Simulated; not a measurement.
Program: an electronic-structure code.

Input file:

```yaml
crystal:
  periodic: [false, false, false]
  atoms:
    - { symbol: "N", position_ang: [-0.159122, 1.556359, -0.226583] }
    - { symbol: C, position_ang: [0.334602, 0.23374, -0.248977] }
    - { symbol: O, position_ang: [-0.348914, -0.574529, 0.694135] }
    - { symbol: S, position_ang: [0.196029, -2.111135, 0.913827] }
    - { symbol: H, position_ang: [-1.137953, 1.585359, -0.447671] }
    - { symbol: H, position_ang: [-0.03325, 1.97682, 0.676389] }
    - { symbol: H, position_ang: [1.399999, 0.227918, -0.015824] }
    - { symbol: H, position_ang: [0.198492, -0.193987, -1.244701] }
    - { symbol: H, position_ang: [-0.449893, -2.700555, -0.100595] }
basis:
  gaussian: { orbitals: def2-SVP }
hamiltonian:
  xc: hf
neb:
  order_check: false
  images: 3
  f_tol: 0.05
  max_iterations: 8
  climbing: false
  final_atoms:
    - { symbol: "N", position_ang: [-0.159122, 1.556359, -0.226583] }
    - { symbol: C, position_ang: [0.334602, 0.23374, -0.248977] }
    - { symbol: O, position_ang: [-0.348914, -0.574529, 0.694135] }
    - { symbol: S, position_ang: [0.196029, -2.111135, 0.913827] }
    - { symbol: H, position_ang: [-1.137953, 1.585359, -0.447671] }
    - { symbol: H, position_ang: [-0.03325, 1.97682, 0.676389] }
    - { symbol: H, position_ang: [1.399999, 0.227918, -0.015824] }
    - { symbol: H, position_ang: [0.198492, -0.193987, -1.244701] }
    - { symbol: H, position_ang: [-0.449893, -2.700555, -0.100595] }
  initial_path: idpp
```

Run as:

```bash
$ dft run input.yaml --threads 1 --pin off --max-ram 2048MiB --backend cpu --events-out ev --progress --plain --runs-dir out
```

Q: Does this input run?

A: The input was rejected before any iteration.

```
Error: invalid value for `neb.final_atoms`: is identical to crystal.atoms — the two endpoints must differ for a path to exist
```

Time and hardware: the run behind this (9 atoms in its input) lasted 0.03 s of wall time on one thread of Arm Neoverse N1. The host was shared, so the time is rough. The program was a development build.
